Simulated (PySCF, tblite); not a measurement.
# CH3F: metal-cation adducts, NMR shifts

Wanted: metal-cation adducts, NMR shifts for CH3F (`CF`).

Computed with tblite 0.8.0 and PySCF 2.14.0 and routines of our own; the level stands in each step. Atoms count from 0.

### 1 The starting structure

5 atoms, charge 0, multiplicity 1; geometry from: start built from the parent or by distance geometry.

### 2 Relaxing the molecule with GFN2-xTB

What the job is given:

```
{"job": {"kind": "relax", "xc": "GFN2-xTB", "basis": "xTB"}, "charge": 0, "multiplicity": 1}
C     -0.044800    -0.003800    -0.024800
F      1.296700    -0.156500    -0.130200
H     -0.316000    -0.176800     1.049800
H     -0.285700     1.068400    -0.321200
H     -0.633000    -0.725600    -0.608100
```

Started as:

```bash
> OMP_NUM_THREADS=1 python redox_run.py task.json out
```

The driver reads the jobs from task.json and runs them one after another.

Log:

```text
step      E/eV     max force
  0    -228.30987    1.652
  1    -228.36415    0.607
  2    -228.38106    0.375
  3    -228.38720    0.295
  4    -228.39222    0.181
  5    -228.39412    0.140
  6    -228.39483    0.048
  7    -228.39493    0.036
  8    -228.39500    0.025
  9    -228.39504    0.017
 10    -228.39505    0.007
```

Along the way:

```tsv
step	energy from step 0 (eV)	largest force (eV/Å)
0	0.0000	1.6516
1	-0.0543	0.6073
2	-0.0712	0.3750
3	-0.0773	0.2953
4	-0.0824	0.1813
5	-0.0842	0.1402
6	-0.0850	0.0483
7	-0.0851	0.0356
8	-0.0851	0.0252
9	-0.0852	0.0175
10	-0.0852	0.0071
```

Distances of close pairs at the start and the end, largest changes first:

```tsv
bond	before (Å)	after (Å)	change (Å)
C0–H3	1.138	1.091	-0.048
C0–H2	1.122	1.091	-0.031
C0–F1	1.354	1.364	+0.010
C0–H4	1.099	1.091	-0.008
```

The next job starts from the end point, and lists it.

### 3 Infrared spectrum with GFN2-xTB

What the job is given:

```
{"job": {"kind": "ir", "xc": "GFN2-xTB", "basis": "xTB"}, "charge": 0, "multiplicity": 1}
C     -0.065268     0.011107     0.000930
F      1.276653    -0.182344    -0.151124
H     -0.312643    -0.145413     1.051485
H     -0.296627     1.032212    -0.304243
H     -0.584871    -0.709857    -0.631419
```

Log:

```text
mode    cm-1     km/mol
  1    1059.6     78.05
  2    1132.7      1.98
  3    1132.8      1.99
  4    1386.8      0.09
  5    1448.5      5.94
  6    1448.7      5.92
  7    2999.1     22.88
  8    3005.3     21.76
  9    3006.3     21.76
ZPE 99.409  H(298)-E 109.569  G(298)-E 43.192 kJ/mol  S 222.63 J/(mol K)
```

Which atoms move in the most intense modes:

```tsv
cm⁻¹	km/mol	atoms
1060	78.0	C0 50 %, F1 44 %
1133	2.0	H3 46 %, C0 18 %, H2 16 %, H4 16 %
1133	2.0	H4 36 %, H2 36 %, C0 18 %
1448	5.9	H3 46 %, H2 37 %, H4 13 %
1449	5.9	H4 51 %, H2 26 %, H3 18 %
2999	22.9	H4 43 %, H2 28 %, H3 27 %
3005	21.8	H4 50 %, H2 24 %, H3 17 %
3006	21.8	H3 49 %, H2 42 %
```

### 4 Relaxing the molecule at PBE0-D3(BJ)/def2-SVP

What the job is given:

```
{"job": {"xc": "PBE0", "basis": "def2-SVP", "d3": "d3bj", "grid": 1, "kind": "geom"}, "charge": 0, "multiplicity": 1}
C     -0.065268     0.011107     0.000930
F      1.276653    -0.182344    -0.151124
H     -0.312643    -0.145413     1.051485
H     -0.296627     1.032212    -0.304243
H     -0.584871    -0.709857    -0.631419
```

Log:

```text
step   0  E = -139.48339821  max force = 0.015124
step   1  E = -139.48421052  max force = 0.001483
step   2  E = -139.48421729  max force = 0.000078
optimisation converged
```

Run time: 1.4 s. Hardware: 1 thread of Arm Neoverse V1, shared host.

The steps of the relaxation:

```tsv
step	energy from step 0 (eV)	largest force component (eV/Å)
0	0.0000	0.7777
1	-0.0221	0.0763
2	-0.0223	0.0040
```

Distances of close pairs at the start and the end, largest changes first:

```tsv
bond	before (Å)	after (Å)	change (Å)
C0–H3	1.091	1.103	+0.012
C0–H2	1.091	1.103	+0.012
C0–H4	1.091	1.103	+0.012
C0–F1	1.364	1.363	-0.001
```

The final coordinates are the input of the step that follows.

```tsv
at the end point	value
point group (found at 0.08 Å tolerance)	C3v
rotational constants (GHz, main isotopes)	155.7, 26.121, 26.121
dipole moment (D)	1.74
```

### 5 Harmonic vibrations (CH₃F): PBE0-D3(BJ)/def2-SVP

What the job is given:

```
{"job": {"xc": "PBE0", "basis": "def2-SVP", "d3": "d3bj", "grid": 2, "kind": "hessian"}, "charge": 0, "multiplicity": 1}
C     -0.041434     0.007445    -0.001162
F      1.300098    -0.174092    -0.162074
H     -0.319931    -0.146490     1.054752
H     -0.322244     1.031524    -0.298881
H     -0.597693    -0.711297    -0.625802
```

Log:

```text
coarse grid: 4032 points
cycle   1  E = -139.4353058382  dE =  1.553e-03  |g| = 4.253e-01  |ddm| = 1.906e+00
cycle   2  E = -139.4151842290  dE =  2.012e-02  |g| = 5.647e-01  |ddm| = 6.611e-01
cycle   3  E = -139.4651781096  dE = -4.999e-02  |g| = 2.900e-02  |ddm| = 3.704e-01
cycle   4  E = -139.4653260689  dE = -1.480e-04  |g| = 1.018e-02  |ddm| = 2.584e-02
cycle   5  E = -139.4653510401  dE = -2.497e-05  |g| = 2.538e-03  |ddm| = 1.035e-02
cycle   6  E = -139.4653524209  dE = -1.381e-06  |g| = 8.661e-05  |ddm| = 2.017e-03
final grid: 38928 points
cycle   7  E = -139.4841724687  dE = -8.962e-06  |g| = 5.382e-03  |ddm| = 9.762e-03
cycle   8  E = -139.4841695796  dE =  2.889e-06  |g| = 6.822e-03  |ddm| = 8.086e-03
cycle   9  E = -139.4841787118  dE = -9.132e-06  |g| = 5.430e-04  |ddm| = 4.379e-03
cycle  10  E = -139.4841787677  dE = -5.589e-08  |g| = 7.865e-05  |ddm| = 4.799e-04
cycle  11  E = -139.4841787688  dE = -1.033e-09  |g| = 7.045e-06  |ddm| = 4.818e-05
cycle  12  E = -139.4841787688  dE = -8.811e-12  |g| = 6.269e-07  |ddm| = 6.248e-06
converged SCF energy = -139.4841787688

mode    cm-1
  1    1141.3
  2    1200.5
  3    1200.7
  4    1469.1
  5    1469.1
  6    1493.6
  7    3036.7
  8    3136.6
  9    3136.8
ZPE 103.384  H(298)-E 113.486  G(298)-E 47.152 kJ/mol  S 222.49 J/(mol K)
```

It took 6.4 s on 1 thread of Arm Neoverse V1, shared host; peak memory 0.54 GiB.

Zero-point energy 103.38 kJ/mol (xTB gave 99.41).

### 6 Single point (CH3F): wB97X-D3(BJ)/def2-TZVP

Geometry: PBE0-D3(BJ)/def2-SVP.

What the job is given:

```
{"job": {"kind": "sp", "xc": "wB97X", "basis": "def2-TZVP", "d3": "d3bj", "grid": 2}, "charge": 0, "multiplicity": 1}
C     -0.041434     0.007445    -0.001162
F      1.300098    -0.174092    -0.162074
H     -0.319931    -0.146490     1.054752
H     -0.322244     1.031524    -0.298881
H     -0.597693    -0.711297    -0.625802
```

Log:

```text
coarse grid: 4032 points
cycle   1  E = -139.7919062122  dE =  1.649e-02  |g| = 4.724e-01  |ddm| = 1.338e+00
cycle   2  E = -139.7922450750  dE = -3.389e-04  |g| = 5.246e-01  |ddm| = 4.369e-01
cycle   3  E = -139.8296208663  dE = -3.738e-02  |g| = 2.648e-02  |ddm| = 1.968e-01
cycle   4  E = -139.8297247070  dE = -1.038e-04  |g| = 8.140e-03  |ddm| = 1.669e-02
cycle   5  E = -139.8297383879  dE = -1.368e-05  |g| = 2.384e-03  |ddm| = 6.902e-03
cycle   6  E = -139.8297396726  dE = -1.285e-06  |g| = 2.795e-04  |ddm| = 1.790e-03
final grid: 38928 points
cycle   7  E = -139.8303508020  dE = -2.732e-05  |g| = 4.033e-03  |ddm| = 1.305e-02
cycle   8  E = -139.8303511957  dE = -3.937e-07  |g| = 3.656e-03  |ddm| = 3.162e-03
cycle   9  E = -139.8303528801  dE = -1.684e-06  |g| = 3.781e-04  |ddm| = 1.496e-03
cycle  10  E = -139.8303529004  dE = -2.033e-08  |g| = 1.132e-04  |ddm| = 2.176e-04
cycle  11  E = -139.8303529033  dE = -2.915e-09  |g| = 1.226e-05  |ddm| = 6.474e-05
converged SCF energy = -139.8303529033
```

Wall time 0.86 s (1 thread of Arm Neoverse V1, shared host).

### 7 Relaxing the molecule with GFN2-xTB

This step treats CH3CuF+, `CF.[Cu+]`.

What the job is given:

```
{"job": {"kind": "relax", "xc": "GFN2-xTB", "basis": "xTB"}, "charge": 1, "multiplicity": 1}
C     -0.025200     0.001300    -0.006400
F      1.289400    -0.165400    -0.185100
H     -0.302500    -0.154100     1.057900
H     -0.324700     1.046100    -0.319500
H     -0.600900    -0.715100    -0.614500
Cu     3.204700    -0.668400    -0.332100
```

Log:

```text
step      E/eV     max force
  0    -321.67899    3.706
  1    -321.82372    0.270
  2    -321.82613    0.161
  3    -321.82918    0.106
  4    -321.82976    0.064
  5    -321.82994    0.036
  6    -321.83002    0.034
  7    -321.83011    0.033
  8    -321.83017    0.021
  9    -321.83019    0.011
 10    -321.83020    0.006
```

Step by step:

```tsv
step	energy from step 0 (eV)	largest force (eV/Å)
0	0.0000	3.7064
1	-0.1447	0.2696
2	-0.1471	0.1612
3	-0.1502	0.1058
4	-0.1508	0.0642
5	-0.1510	0.0363
6	-0.1510	0.0344
7	-0.1511	0.0333
8	-0.1512	0.0214
9	-0.1512	0.0112
10	-0.1512	0.0062
```

Close pairs (by a distance rule), those that changed most:

```tsv
bond	before (Å)	after (Å)	change (Å)
C0–F1	1.337	1.425	+0.088
C0–H3	1.131	1.088	-0.044
C0–H2	1.111	1.087	-0.023
C0–H4	1.102	1.088	-0.014
F1–Cu5	1.986	1.986	-0.000
```

The next job starts from the end point, and lists it.

### 8 Vibrational analysis with GFN2-xTB

What the job is given:

```
{"job": {"kind": "ir", "xc": "GFN2-xTB", "basis": "xTB"}, "charge": 1, "multiplicity": 1}
C     -0.090558     0.015356    -0.000556
F      1.309968    -0.170028    -0.187739
H     -0.292108    -0.141995     1.056404
H     -0.318588     1.033242    -0.308184
H     -0.593195    -0.719119    -0.625581
Cu     3.225234    -0.673092    -0.333973
```

Log:

```text
mode    cm-1     km/mol
  1      31.2     14.48
  2      31.6     14.25
  3     241.7     14.93
  4     910.3    170.67
  5    1086.5      1.53
  6    1087.2      1.61
  7    1346.1     17.00
  8    1391.0     27.55
  9    1393.1     30.13
 10    3024.6      0.19
 11    3047.2      4.10
 12    3047.8      3.28
ZPE 99.519  H(298)-E 115.674  G(298)-E 24.741 kJ/mol  S 304.99 J/(mol K)
```

Which atoms move in the most intense modes:

```tsv
cm⁻¹	km/mol	atoms
31	14.5	F1 62 %, C0 15 %
32	14.2	F1 62 %, C0 15 %
242	14.9	F1 35 %, Cu5 35 %, C0 24 %
910	170.7	C0 51 %, F1 45 %
1346	17.0	H4 30 %, H2 29 %, H3 29 %, C0 11 %
1391	27.6	H4 45 %, H2 38 %, H3 11 %
1393	30.1	H3 52 %, H2 25 %, H4 18 %
3047	4.1	H3 55 %, H4 34 %
```

### 9 Relaxing the molecule at PBE0-D3(BJ)/def2-SVP

This step treats CH₃CuF+, `CF.[Cu+]`.

The job, as its differences from that of step 8:

```diff
@@ -1,2 +1,2 @@
-{"job": {"kind": "ir", "xc": "GFN2-xTB", "basis": "xTB"}, "charge": 1, "multiplicity": 1}
+{"job": {"xc": "PBE0", "basis": "def2-SVP", "d3": "d3bj", "grid": 1, "kind": "geom"}, "charge": 1, "multiplicity": 1}
 C     -0.090558     0.015356    -0.000556
```

Log:

```text
step   0  E = -1779.25664433  max force = 0.007042
step   1  E = -1779.25736428  max force = 0.002012
step   2  E = -1779.25738937  max force = 0.001179
step   3  E = -1779.25742932  max force = 0.000908
step   4  E = -1779.25748794  max force = 0.001875
step   5  E = -1779.25758290  max force = 0.002415
step   6  E = -1779.25745909  max force = 0.003696
step   7  E = -1779.25767018  max force = 0.001874
step   8  E = -1779.25770639  max force = 0.000772
step   9  E = -1779.25771073  max force = 0.000498
step  10  E = -1779.25771007  max force = 0.000252
optimisation converged
```

Wall time 18 s (1 thread of Arm Neoverse V1, shared host).

Along the way: (the energy doesn't fall at every step)

```tsv
step	energy from step 0 (eV)	largest force component (eV/Å)
0	0.0000	0.3621
1	-0.0196	0.1035
2	-0.0203	0.0606
3	-0.0214	0.0467
4	-0.0230	0.0964
5	-0.0255	0.1242
6	-0.0222	0.1901
7	-0.0279	0.0964
8	-0.0289	0.0397
9	-0.0290	0.0256
10	-0.0290	0.0130
```

Close pairs (by a distance rule), those that changed most:

```tsv
bond	before (Å)	after (Å)	change (Å)
F1–Cu5	1.986	1.964	-0.022
C0–H2	1.087	1.097	+0.009
C0–H4	1.088	1.096	+0.009
C0–H3	1.088	1.096	+0.008
C0–F1	1.425	1.432	+0.007
```

The end geometry stands in the next job.

```tsv
at the end point	value
rotational constants (GHz, main isotopes)	72.717, 3.216, 3.144
```

### 10 Harmonic vibrations (CH₃CuF+): PBE0-D3(BJ)/def2-SVP

What the job is given:

```
{"job": {"xc": "PBE0", "basis": "def2-SVP", "d3": "d3bj", "grid": 2, "kind": "hessian"}, "charge": 1, "multiplicity": 1}
C     -0.037533     0.078413    -0.031754
F      1.368198     0.064511    -0.304015
H     -0.167885    -0.116840     1.039324
H     -0.390206     1.078976    -0.305318
H     -0.499610    -0.697304    -0.653684
Cu     2.967517    -1.063494    -0.143834
```

Log:

```text
coarse grid: 25336 points
cycle   1  E = -1779.0973772464  dE =  1.642e-02  |g| = 1.035e+00  |ddm| = 2.194e+00
cycle   2  E = -1778.9084705692  dE =  1.889e-01  |g| = 1.490e+00  |ddm| = 1.324e+00
cycle   3  E = -1779.2568501241  dE = -3.484e-01  |g| = 4.938e-02  |ddm| = 7.766e-01
cycle   4  E = -1779.2572936553  dE = -4.435e-04  |g| = 4.328e-02  |ddm| = 7.461e-02
cycle   5  E = -1779.2576344240  dE = -3.408e-04  |g| = 1.708e-02  |ddm| = 4.246e-02
cycle   6  E = -1779.2576981278  dE = -6.370e-05  |g| = 5.381e-03  |ddm| = 2.166e-02
cycle   7  E = -1779.2577084563  dE = -1.033e-05  |g| = 2.116e-03  |ddm| = 1.215e-02
cycle   8  E = -1779.2577100065  dE = -1.550e-06  |g| = 3.668e-04  |ddm| = 5.248e-03
final grid: 51968 points
cycle   9  E = -1779.2577317980  dE = -6.851e-08  |g| = 4.824e-04  |ddm| = 9.737e-04
cycle  10  E = -1779.2577317384  dE =  5.961e-08  |g| = 8.716e-04  |ddm| = 8.577e-04
cycle  11  E = -1779.2577318409  dE = -1.025e-07  |g| = 4.511e-05  |ddm| = 3.939e-04
cycle  12  E = -1779.2577318418  dE = -8.422e-10  |g| = 3.110e-05  |ddm| = 9.001e-05
cycle  13  E = -1779.2577318422  dE = -3.984e-10  |g| = 1.028e-05  |ddm| = 8.727e-05
cycle  14  E = -1779.2577318422  dE = -3.683e-11  |g| = 2.957e-06  |ddm| = 2.395e-05
converged SCF energy = -1779.2577318422

mode    cm-1
  1      63.1
  2     102.6
  3     322.5
  4     947.2
  5    1163.8
  6    1171.4
  7    1450.6
  8    1458.1
  9    1460.3
 10    3099.5
 11    3240.4
 12    3248.8
ZPE 106.038  H(298)-E 121.286  G(298)-E 32.232 kJ/mol  S 298.69 J/(mol K)
```

Wall time 32 s (1 thread of Arm Neoverse V1, shared host); peak memory 0.92 GiB.

Zero-point energy 106.04 kJ/mol (xTB gave 99.52).

### 11 Single point (CH₃CuF+): wB97X-D3(BJ)/def2-TZVP

Geometry: PBE0-D3(BJ)/def2-SVP.

What the job is given:

```
{"job": {"kind": "sp", "xc": "wB97X", "basis": "def2-TZVP", "d3": "d3bj", "grid": 2}, "charge": 1, "multiplicity": 1}
C     -0.037533     0.078413    -0.031754
F      1.368198     0.064511    -0.304015
H     -0.167885    -0.116840     1.039324
H     -0.390206     1.078976    -0.305318
H     -0.499610    -0.697304    -0.653684
Cu     2.967517    -1.063494    -0.143834
```

Log:

```text
coarse grid: 25336 points
cycle   1  E = -1779.7088387118  dE =  1.688e-01  |g| = 1.998e+00  |ddm| = 1.671e+00
cycle   2  E = -1779.1878209556  dE =  5.210e-01  |g| = 3.472e+00  |ddm| = 1.282e+00
cycle   3  E = -1780.0383924689  dE = -8.506e-01  |g| = 2.349e-01  |ddm| = 7.540e-01
cycle   4  E = -1780.0436431217  dE = -5.251e-03  |g| = 4.185e-02  |ddm| = 8.820e-02
cycle   5  E = -1780.0439414051  dE = -2.983e-04  |g| = 1.663e-02  |ddm| = 2.480e-02
cycle   6  E = -1780.0440201897  dE = -7.878e-05  |g| = 5.196e-03  |ddm| = 1.495e-02
cycle   7  E = -1780.0440416695  dE = -2.148e-05  |g| = 3.163e-03  |ddm| = 8.210e-03
cycle   8  E = -1780.0440572876  dE = -1.562e-05  |g| = 1.239e-03  |ddm| = 1.203e-02
cycle   9  E = -1780.0440606636  dE = -3.376e-06  |g| = 2.233e-04  |ddm| = 8.691e-03
final grid: 51968 points
cycle  10  E = -1780.0440646671  dE = -2.807e-07  |g| = 2.521e-04  |ddm| = 9.134e-04
cycle  11  E = -1780.0440646786  dE = -1.156e-08  |g| = 3.475e-04  |ddm| = 3.585e-04
cycle  12  E = -1780.0440646900  dE = -1.139e-08  |g| = 9.775e-05  |ddm| = 1.338e-04
cycle  13  E = -1780.0440646962  dE = -6.210e-09  |g| = 3.875e-05  |ddm| = 2.068e-04
converged SCF energy = -1780.0440646962
```

Wall time 3.2 s (1 thread of Arm Neoverse V1, shared host).

### 12 Single point (Cu+): wB97X-D3(BJ)/def2-TZVP

Geometry: atom.

What the job is given:

```
{"job": {"kind": "sp", "xc": "wB97X", "basis": "def2-TZVP", "d3": "d3bj", "grid": 2}, "charge": 1, "multiplicity": 1}
Cu     0.000000     0.000000     0.000000
```

Log:

```text
coarse grid: 7440 points
cycle   1  E = -1639.9032568206  dE =  1.015e-01  |g| = 1.819e+00  |ddm| = 9.664e-01
cycle   2  E = -1639.4775988481  dE =  4.257e-01  |g| = 3.160e+00  |ddm| = 1.079e+00
cycle   3  E = -1640.1632989442  dE = -6.857e-01  |g| = 2.166e-01  |ddm| = 6.568e-01
cycle   4  E = -1640.1670480785  dE = -3.749e-03  |g| = 5.744e-03  |ddm| = 5.997e-02
cycle   5  E = -1640.1670633898  dE = -1.531e-05  |g| = 6.070e-04  |ddm| = 9.157e-03
cycle   6  E = -1640.1670636571  dE = -2.673e-07  |g| = 1.806e-04  |ddm| = 1.309e-03
final grid: 13040 points
cycle   7  E = -1640.1670601498  dE =  4.097e-09  |g| = 3.024e-04  |ddm| = 1.062e-04
cycle   8  E = -1640.1670601338  dE =  1.606e-08  |g| = 5.722e-04  |ddm| = 1.862e-04
cycle   9  E = -1640.1670601561  dE = -2.234e-08  |g| = 1.163e-06  |ddm| = 1.217e-04
cycle  10  E = -1640.1670601561  dE = -2.274e-12  |g| = 7.456e-08  |ddm| = 2.057e-06
converged SCF energy = -1640.1670601561
```

Wall time 0.32 s (1 thread of Arm Neoverse V1, shared host).

(Continued in part 2 of 3.)
